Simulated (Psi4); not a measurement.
# SiNH4S (SMILES N[SiH2][S]): a chain of runs, part 2 of 2

Psi4 1.11. Earlier steps stand in the parts before.

### 4 Vibrational wavenumbers at UHF/def2-SVP (density fitting) (run 3)

input.in

```
memory 1600 MB

molecule m {
  0 2
  N     -0.831931     0.185481    -0.759298
  Si     0.578626     0.061853     0.204690
  S      0.002524    -0.317950     2.246781
  H     -0.834414     0.363308    -1.743652
  H     -1.749887     0.087706    -0.375429
  H      1.384469     1.303645     0.209620
  H      1.462692    -1.051897    -0.206613
  symmetry c1
}

set globals {
  basis def2-SVP
  reference uhf
  rotational_symmetry_number 1
}

result = frequency("hf")
```

On the command line:

```
$ psi4 -i input.in -o input.out -n 1
```

input.out, shortened:

```text
[...]
  Running in c1 symmetry.
[...]
  Nuclear repulsion =  142.004932067180334
[...]
  Multiplicity = 2
[...]
  Nalpha       = 21
  Nbeta        = 20
[...]
    Number of basis functions: 70
[...]
   @DF-UHF iter   1:  -742.88988496397712   -6.48594e-01   5.91102e-03 ADIIS/DIIS
[...]
  -Total Gradient:
     Atom            X                  Y                   Z
    ------   -----------------  -----------------  -----------------
       1       -0.000013867281    -0.000017302182     0.000041000829
       2        0.000021434437    -0.000039094361    -0.000003502154
       3       -0.000018067298     0.000021015180    -0.000028974100
       4        0.000003537333     0.000005291608     0.000008005514
       5       -0.000006819728     0.000005000476    -0.000012368622
       6        0.000010420234     0.000000435203     0.000005765354
       7        0.000003362300     0.000024654074    -0.000009926811
[...]
   @DF-UHF iter  20:  -743.01180256382600   -8.10587e-11   9.79780e-09 DIIS
[...]
   @S^2 Observed:                7.577998679E-01
[...]
  @DF-UHF Final Energy:  -743.01180256382600
   => Energetics <=
    Nuclear Repulsion Energy =            142.0049320671803343
    One-Electron Energy =               -1309.9395717495713143
    Two-Electron Energy =                 424.9228371185649280
    Total Energy =                       -743.0118025638259951
  UHF NO Occupations:
  HONO-2 :   19  A 1.9997520
  HONO-1 :   20  A 1.9965955
[...]
  ==> Harmonic Vibrational Analysis <==
[...]
  Freq [cm^-1]                336.7172i            160.0560            237.2629
[...]
  Freq [cm^-1]                 476.5842            518.0457            784.0586
[...]
  Freq [cm^-1]                 785.2504            911.8523           1005.2350
[...]
  Freq [cm^-1]                1071.0342           1668.3790           2318.6547
[...]
  Freq [cm^-1]                2342.4332           3809.1469           3915.6215
[...]
  Total E_0, Enthalpy at 0 [K]                                                         -742.96623098 [Eh]
[...]
  Total H, Enthalpy at  298.15 [K]                                                     -742.96058621 [Eh]
[...]
  Total G, Gibbs energy at  298.15 [K]                                                 -742.99456949 [Eh]
[...]
```

On the terminal:

```text
Warning: thermodynamics relations excluded imaginary frequencies: ['336.7172i']
Warning: used thermodynamics relations inappropriate for low-frequency modes: ['160.0560' '237.2629' '476.5842' '518.0457']
```

Run time: 28 s. Hardware: 1 thread of Intel Xeon 6975P-C (Granite Rapids), shared host; peak memory 0.36 GiB.

### 5 The intrinsic reaction coordinate at UHF/def2-SVP (density fitting, full hess every 0, irc direction forward, irc points 4, irc step size 0.3) (run 4)

h4nssi.inp

```
memory 1.6 GB

molecule m {
  0 2
  N
  Si 1 R2
  S 2 R3 1 A3
  H 1 R4 2 A4 3 D4
  H 1 R5 4 A5 2 D5
  H 2 R6 1 A6 5 D6
  H 2 R7 6 A7 1 D7

  R2 = 1.712959
  R3 = 2.155523
  A3 = 109.01277
  R4 = 1.000291
  A4 = 124.65757
  D4 = 179.72457
  R5 = 0.999779
  A5 = 113.13776
  D5 = 179.72169
  R6 = 1.480356
  A6 = 112.92903
  D6 = -118.59105
  R7 = 1.480264
  A7 = 107.87634
  D7 = 125.52613
  symmetry c1
}

set globals {
  reference uhf
  opt_type irc
  irc_points 4
  irc_step_size 0.3
  full_hess_every 0
  geom_maxiter 90
  irc_direction forward
  g_convergence gau_loose
}

opt('scf/def2-SVP')
print_variables()
```

On the command line:

```
$ psi4 -i h4nssi.inp -o h4nssi.out -n 1
```

h4nssi.out:

```text
Psi4 1.11 release

gradient() will perform analytic gradient computation.

   => Loading Basis Set <=

    Name: DEF2-SVP
    Role: ORBITAL
    Keyword: BASIS

         ---------------------------------------------------------
                                   SCF
                              UHF Reference
                        1 Threads,   1525 MiB Core
         ---------------------------------------------------------

  ==> Geometry <==

    Molecular point group: c1
    Full point group: C1

    Geometry (in Angstrom), charge = 0, multiplicity = 2:

       Center              X                  Y                   Z               Mass
    ------------   -----------------  -----------------  -----------------  -----------------
         N            0.000060700349     0.818939832678    -1.649670255535    14.003074004430
         SI           0.000060700349     0.818939832678     0.063288744465    27.976926534650
         S            0.000060700349    -1.218990743936     0.765512617905    31.972071174400
         H           -0.003894638834     1.641735083853    -2.218506272869     1.007825032230
         H           -0.000338317938    -0.027028423476    -2.182488798010     1.007825032230
         H           -1.196766831037     1.471961258574     0.640021580510     1.007825032230
         H            1.196545724440     1.472222822817     0.640199856870     1.007825032230

  Running in c1 symmetry.

  Rotational constants: A =      0.59293  B =      0.13208  C =      0.11217 [cm^-1]
  Rotational constants: A =  17775.52410  B =   3959.64046  C =   3362.67141 [MHz]
  Nuclear repulsion =  142.004928581304057

  Charge       = 0
  Multiplicity = 2
  Electrons    = 41
  Nalpha       = 21
  Nbeta        = 20

  ==> Algorithm <==

  SCF Algorithm Type is DF.
  DIIS enabled.
  MOM disabled.
  Fractional occupation disabled.
  Guess Type is SAD.
  Energy threshold   = 1.00e-08
  Density threshold  = 1.00e-08
  Integral threshold = 1.00e-12

  ==> Primary Basis <==

  Basis Set: DEF2-SVP
    Blend: DEF2-SVP
    Number of shells: 34
    Number of basis functions: 70
    Number of Cartesian functions: 73
    Spherical Harmonics?: true
    Max angular momentum: 2

   => Loading Basis Set <=

    Name: (DEF2-SVP AUX)
    Role: JKFIT
    Keyword: DF_BASIS_SCF

  ==> Integral Setup <==

  DFHelper Memory: AOs need 0.017 GiB; user supplied 1.118 GiB.
  SCF_SUBTYPE=INCORE selected. In-core MEM_DF algorithm will be used.
  Using in-core AOs.

  ==> MemDFJK: Density-Fitted J/K Matrices <==

    J tasked:                   Yes
    K tasked:                   Yes
    wK tasked:                   No
    Memory [MiB]:              1144
    Algorithm:                 Core
    Schwarz Cutoff:           1E-12
    Mask sparsity (%):       1.3469
    Fitting Condition:        1E-10

   => Auxiliary Basis Set <=

  Basis Set: (DEF2-SVP AUX)
    Blend: DEF2-UNIVERSAL-JKFIT
    Number of shells: 125
    Number of basis functions: 405
    Number of Cartesian functions: 483
    Spherical Harmonics?: true
    Max angular momentum: 4

  Minimum eigenvalue in the overlap matrix is 1.0619056185E-02.
  Reciprocal condition number of the overlap matrix is 2.2646658537E-03.
    Using symmetric orthogonalization.

  ==> Pre-Iterations <==

  SCF Guess: Superposition of Atomic Densities via on-the-fly atomic UHF (no occupation information).

   -------------------------
    Irrep   Nso     Nmo
   -------------------------
     A         70      70
   -------------------------
    Total      70      70
   -------------------------

  ==> Iterations <==

                           Total Energy        Delta E     RMS |[F,P]|

   @DF-UHF iter SAD:  -742.24129045059408   -7.42241e+02   0.00000e+00
   @DF-UHF iter   1:  -742.88988498077811   -6.48595e-01   5.91102e-03 ADIIS/DIIS
   @DF-UHF iter   2:  -742.98240459999556   -9.25196e-02   3.08830e-03 ADIIS/DIIS
   @DF-UHF iter   3:  -743.00720614427496   -2.48015e-02   6.61457e-04 ADIIS/DIIS
   @DF-UHF iter   4:  -743.01133062371503   -4.12448e-03   2.06886e-04 ADIIS/DIIS
   @DF-UHF iter   5:  -743.01169588972721   -3.65266e-04   8.46564e-05 DIIS
   @DF-UHF iter   6:  -743.01178240581271   -8.65161e-05   3.80451e-05 DIIS
   @DF-UHF iter   7:  -743.01179945255433   -1.70467e-05   1.57442e-05 DIIS
   @DF-UHF iter   8:  -743.01180224609379   -2.79354e-06   5.31534e-06 DIIS
   @DF-UHF iter   9:  -743.01180251408266   -2.67989e-07   1.90086e-06 DIIS
   @DF-UHF iter  10:  -743.01180255430268   -4.02200e-08   5.70796e-07 DIIS
   @DF-UHF iter  11:  -743.01180255814506   -3.84239e-09   1.73112e-07 DIIS
   @DF-UHF iter  12:  -743.01180255851932   -3.74257e-10   1.04391e-07 DIIS
   @DF-UHF iter  13:  -743.01180255877091   -2.51589e-10   7.73762e-08 DIIS
   @DF-UHF iter  14:  -743.01180255897214   -2.01226e-10   7.06399e-08 DIIS
   @DF-UHF iter  15:  -743.01180255910663   -1.34492e-10   6.91188e-08 DIIS
   @DF-UHF iter  16:  -743.01180255944212   -3.35490e-10   6.66364e-08 DIIS
   @DF-UHF iter  17:  -743.01180256111934   -1.67722e-09   5.42438e-08 DIIS
   @DF-UHF iter  18:  -743.01180256329644   -2.17710e-09   3.12721e-08 DIIS
   @DF-UHF iter  19:  -743.01180256378098   -4.84533e-10   1.86641e-08 DIIS
   @DF-UHF iter  20:  -743.01180256386203   -8.10587e-11   9.79848e-09 DIIS
  Energy and wave function converged.

  ==> Post-Iterations <==

   @Spin Contamination Metric:   7.799867730E-03
   @S^2 Expected:                7.500000000E-01
   @S^2 Observed:                7.577998677E-01
   @S   Expected:                5.000000000E-01
   @S   Observed:                5.000000000E-01

    Orbital Energies [Eh]
    ---------------------

    Alpha Occupied:

[... 49 lines left out ...]
    Total Energy =                       -743.0118025638619201
[... 140 lines left out ...]
   @DF-UHF iter   4:  -743.01133062314045   -4.12448e-03   2.06886e-04 ADIIS/DIIS
[... 8 lines left out ...]
   @DF-UHF iter  13:  -743.01180255819781   -2.52726e-10   7.73762e-08 DIIS
[... 11 lines left out ...]
   @Spin Contamination Metric:   7.799867730E-03
[... 18 lines left out ...]
    Two-Electron Energy =                 424.9228338756755079
[... 295 lines left out ...]
    Translational S                         38.977 [cal/(mol K)]      163.079 [J/(mol K)]       0.06211339 [mEh/K] (mol. weight = 77.9834 [u], P = 101325.00 [Pa])
[... 244 lines left out ...]
   @DF-UHF iter   3:  -743.01178177330610   -7.72299e-05   4.85735e-05 DIIS
[... 8 lines left out ...]
   @DF-UHF iter  12:  -743.01195560610188   -1.28307e-05   6.04084e-06 DIIS
[... 8 lines left out ...]
   @DF-UHF iter  21:  -743.01198583041923   -8.29914e-12   2.35904e-09 DIIS
[... 21 lines left out ...]
    Nuclear Repulsion Energy =            142.0046146625070662
[... 125 lines left out ...]
	   Step    Sphere Step     Total Energy     Delta E     Max Force     RMS Force      Max Disp      RMS Disp   ~
[... 102 lines left out ...]
   @DF-UHF iter   6:  -743.01198637461152   -5.54837e-09   2.37268e-07 DIIS
[... 11 lines left out ...]
   @Spin Contamination Metric:   7.801049158E-03
[... 18 lines left out ...]
    Two-Electron Energy =                 424.9288325677378566
[... 229 lines left out ...]
                           Total Energy        Delta E     RMS |[F,P]|
[... 9 lines left out ...]
   @DF-UHF iter   8:  -743.01233177472216   -1.38723e-05   1.07037e-05 DIIS
[... 8 lines left out ...]
   @DF-UHF iter  17:  -743.01242343294803   -1.55376e-09   1.46589e-07 DIIS
[... 11 lines left out ...]
   @S   Observed:                5.000000000E-01
[... 41 lines left out ...]
 Dipole Z            :          2.1836304           -2.8897934           -0.7061630
[... 196 lines left out ...]
   @DF-UHF iter   3:  -743.01242752843302   -2.84346e-07   2.00349e-06 DIIS
[... 8 lines left out ...]
   @DF-UHF iter  12:  -743.01242791880816   -4.99210e-08   8.29133e-08 DIIS
[... 12 lines left out ...]
    Final Occupation by Irrep:
[... 140 lines left out ...]
	                                 ==> Convergence Check <==
[... 118 lines left out ...]
   @DF-UHF iter   4:  -743.01285947326312   -1.37909e-05   1.54218e-05 DIIS
[... 8 lines left out ...]
   @DF-UHF iter  13:  -743.01292756204714   -1.16944e-06   1.37818e-06 DIIS
[... 11 lines left out ...]
   @S^2 Observed:                7.578093328E-01
[... 41 lines left out ...]
 Dipole X            :         -0.1388227            0.2453428            0.1065200
[... 196 lines left out ...]
   @DF-UHF iter   1:  -743.01293274694081   -1.25891e-03   2.05896e-05 DIIS
[... 8 lines left out ...]
   @DF-UHF iter  10:  -743.01293489495083   -1.50133e-08   3.84248e-07 DIIS
[... 11 lines left out ...]
   @S   Expected:                5.000000000E-01
[... 41 lines left out ...]
 Dipole Y            :         -3.7863727            4.3499105            0.5635378
[... 196 lines left out ...]
   @DF-UHF iter   2:  -743.01293498819462   -6.81302e-08   1.23318e-06 DIIS
[... 8 lines left out ...]
   @DF-UHF iter  11:  -743.01293500133227   -4.03588e-11   1.65949e-08 DIIS
[... 12 lines left out ...]
    Final Occupation by Irrep:
[... 140 lines left out ...]
	                                 ==> Convergence Check <==
[... 118 lines left out ...]
   @DF-UHF iter   4:  -743.01330218326905   -1.58374e-05   1.32807e-05 DIIS
[... 8 lines left out ...]
   @DF-UHF iter  13:  -743.01334061648618   -2.97809e-08   3.81445e-07 DIIS
[... 11 lines left out ...]
   @S   Expected:                5.000000000E-01
[... 41 lines left out ...]
 Dipole Y            :         -3.8120211            4.4140949            0.6020738
[... 196 lines left out ...]
   @DF-UHF iter   2:  -743.01335054691185   -3.70818e-06   1.02520e-05 DIIS
[... 8 lines left out ...]
   @DF-UHF iter  11:  -743.01335149655824   -7.54204e-08   3.03226e-07 DIIS
[... 11 lines left out ...]
   @S   Observed:                5.000000000E-01
[... 81 lines left out ...]
 Dipole Z            :          2.1887188           -2.8841189           -0.6954000
[... 27 lines left out ...]
  Nuclear repulsion =  142.060923492914611

   => Auxiliary Basis Set <=

  Basis Set: (DEF2-SVP AUX)
    Blend: DEF2-UNIVERSAL-JKFIT
    Number of shells: 125
    Number of basis functions: 405
    Number of Cartesian functions: 483
    Spherical Harmonics?: true
    Max angular momentum: 4

  -Total Gradient:
     Atom            X                  Y                   Z
    ------   -----------------  -----------------  -----------------
       1        0.000297096678     0.000076854145     0.000012995150
       2       -0.000769771470     0.000283942922     0.000268216783
       3        0.000549237180     0.000023111369    -0.000342731878
       4        0.000643519406     0.000245221830    -0.000080217773
       5       -0.000641343739    -0.000619435237     0.000013658079
       6       -0.000040339848    -0.000071408356     0.000154470176
       7       -0.000038398207     0.000061713311    -0.000026390537

	total time  =          0 seconds =       0.00 minutes

    			-----------------------------------------

    			 OPTKING 3.0: for geometry optimizations

    			        with contributions from

    			-----------------------------------------

	                            ===> Fragment 1 <==

	 Z (Atomic Numbers)          Masses                          Geom
	       7.000000            14.003074         -0.00692179  1.54422994 -3.11059890
	      14.000000            27.976927         -0.00692179  1.54422994  0.12601562
	      16.000000            31.972071         -0.00692179 -2.30855748  1.43703778
	       1.000000             1.007825         -0.48564554  3.05817458 -4.13856740
	       1.000000             1.007825          0.96877384  0.26881905 -4.11000804
	       1.000000             1.007825         -2.23706869  2.97908671  0.99682372
	       1.000000             1.007825          2.26184643  2.60676671  1.38500209

	 - Coordinate -           - BOHR/RAD -       - ANG/DEG -
	 R(1,2)           =         3.236615           1.712743
	 R(1,4)           =         1.891540           1.000960
	 R(1,5)           =         1.891421           1.000897
[... 17 lines of this table left out ...]
	 D(5,1,2,7)       =         1.355755          77.679030

	        --- Internal Coordinate Step in ANG or DEG, aJ/ANG or AJ/DEG ---
	-------------------------------------------------------------------------------
	           Coordinate      Previous         Force          Change          New
	           ----------      --------        ------          ------        ------
	               R(1,2)       1.71274       -0.00044       -0.00007       1.71267
	               R(1,4)       1.00096       -0.00063       -0.00004       1.00092
	               R(1,5)       1.00090       -0.00066       -0.00004       1.00086
[... 17 lines of this table left out ...]
	           D(5,1,2,7)      77.67903       -0.00001       -0.15825      77.52078
	-------------------------------------------------------------------------------

	                                 ==> Convergence Check <==

	Measures of convergence in internal coordinates in au.

	Criteria marked as inactive (o), active & met (*), and active & unmet ( ).

	------------------------------------------------------------------------------------------------------------------
	   Step    Sphere Step     Total Energy     Delta E     Max Force     RMS Force      Max Disp      RMS Disp
	------------------------------------------------------------------------------------------------------------------
	  Convergence Criteria                              o    2.50e-03 *    1.70e-03 *    1.00e-02 *    6.70e-03 *
	------------------------------------------------------------------------------------------------------------------
	     4          2         -743.01335155   -1.09e-05 o    8.18e-05 *    3.18e-05 *    2.76e-03 *    1.43e-03 *  ~
	------------------------------------------------------------------------------------------------------------------

Next Geometry in Ang
	Fragment 1 (Ang)

	    N  -0.0048129750   0.8167185495  -1.6461175322
	   Si  -0.0039032148   0.8170457120   0.0665527286
	    S  -0.0035260692  -1.2216615688   0.7607072022
	    H  -0.2563385089   1.6184818259  -2.1899402149
	    H   0.5131880066   0.1428178974  -2.1745624765
	    H  -1.1838133837   1.5765399099   0.5275379132
	    H   1.1969898903   1.3792397940   0.7323463633

    Final optimized geometry and variables:
    Molecular point group: c1
    Full point group: C1

    Geometry (in Angstrom), charge = 0, multiplicity = 2:

    N
    SI            1          R2
    S             2          R3      1          A3
    H             1          R4      2          A4      3          D4
    H             1          R5      4          A5      2          D5
    H             2          R6      1          A6      5          D6
    H             2          R7      6          A7      1          D7

    A3        =  108.7923545681
    A4        =  122.9192030741
    A5        =  112.5260557089
    A6        =  108.1789476633
    A7        =  108.1572475303
    D4        =  162.4525483053
    D5        = -161.7973019736
    D6        = -160.1730372463
    D7        =  127.2344303724
    R2        =    1.7127426415
    R3        =    2.1536114723
    R4        =    1.0009599283
    R5        =    1.0008969055
    R6        =    1.4770279143
    R7        =    1.4837114142

  Variable Map:
  ----------------------------------------------------------------------------
  "CURRENT ENERGY"           =>    -743.013351547066
  "CURRENT REFERENCE ENERGY" =>    -743.013351547066
  "DD SOLVATION ENERGY"      =>       0.000000000000
  "HF KINETIC ENERGY"        =>     742.658935182565
  "HF POTENTIAL ENERGY"      =>   -1485.672286729632
  "HF TOTAL ENERGY"          =>    -743.013351547066
  "HF VIRIAL RATIO"          =>       2.000477226285
  "NUCLEAR REPULSION ENERGY" =>     142.060923492915
  "ONE-ELECTRON ENERGY"      =>   -1310.060383417671
  "OPTIMIZATION ITERATIONS"  =>      10.000000000000
  "PCM POLARIZATION ENERGY"  =>       0.000000000000
  "PE ENERGY"                =>       0.000000000000
  "SCF ITERATION ENERGY"     =>    -743.013351547066
  "SCF ITERATIONS"           =>      14.000000000000
  "SCF TOTAL ENERGY"         =>    -743.013351547066
  "TWO-ELECTRON ENERGY"      =>     424.986108377691

  Array Variable Map:
  ----------------------------------------------------------------------------
  "CURRENT DIPOLE"           =>       0.120501036488 ... -0.695400033869 1 by 3
  "CURRENT GRADIENT"         =>       0.000297096678 ... -0.000026390537 7 by 3
  "HF TOTAL GRADIENT"        =>       0.000297096678 ... -0.000026390537 7 by 3
  "SCF DIPOLE"               =>       0.120501036488 ... -0.695400033869 1 by 3
  "SCF TOTAL ENERGIES"       =>    -743.015102447850 ... -743.013351547066 1 by 15
  "SCF TOTAL GRADIENT"       =>       0.000297096678 ... -0.000026390537 7 by 3

    Psi4 run time: 0:00:33.47

[set-up sections that repeat, and orbital energies of the middle runs, are left out above]
```

The script printed:

```text
Warning: thermodynamics relations excluded imaginary frequencies: ['336.7205i']
Warning: used thermodynamics relations inappropriate for low-frequency modes: ['160.0666' '237.2631' '476.5835' '518.0457']
Optimizer: Optimization complete!
```

Wall time 35 s (1 thread of Intel Xeon 6975P-C (Granite Rapids), shared host); peak memory 0.38 GiB.

Steps, from the record of the run:

```csv
step,energy from the first frame kept (eV),largest force (eV/Å)
0,0.0000,0.0024
1,-0.0050,0.0481
2,-0.0050,0.0467
3,-0.0169,0.0743
4,-0.0170,0.0709
5,-0.0306,0.0857
6,-0.0308,0.0677
7,-0.0308,0.0671
8,-0.0419,0.0849
9,-0.0422,0.0459
```

### 6 What came out

The summary covers parts 1 to 2.

| quantity | value |
| --- | --- |
| run 1, UHF/def2-SVP: total energy | -743.00673 Eh |
| run 1, UHF/def2-SVP: dipole moment | 1.11 D |
| run 1, UHF/def2-SVP: HOMO energy (highest over α and β) | -9.64 eV |
| run 1, UHF/def2-SVP: LUMO energy (lowest over α and β) | 0.23 eV |
| run 1, UHF/def2-SVP: ⟨S²⟩ | 0.758 |
| run 2, UHF/def2-SVP: total energy at the end | -743.01180 Eh |
| run 2, UHF/def2-SVP: dipole moment | 2.21 D |
| run 2, UHF/def2-SVP: HOMO energy (highest over α and β) | -9.99 eV |
| run 2, UHF/def2-SVP: LUMO energy (lowest over α and β) | 0.39 eV |
| run 3, UHF/def2-SVP: lowest harmonic wavenumber | 337i cm⁻¹ (imaginary) |
| run 3, UHF/def2-SVP: highest harmonic wavenumber | 3916 cm⁻¹ |
| run 4, UHF/def2-SVP: total energy at the end | -743.01335 Eh |
| run 4, UHF/def2-SVP: dipole moment | 2.35 D |
| run 4, UHF/def2-SVP: HOMO energy (highest over α and β) | -9.92 eV |
| run 4, UHF/def2-SVP: LUMO energy (lowest over α and β) | 0.48 eV |

**Reading.** 1 mode is imaginary (lowest 337i cm⁻¹): a first-order saddle point.
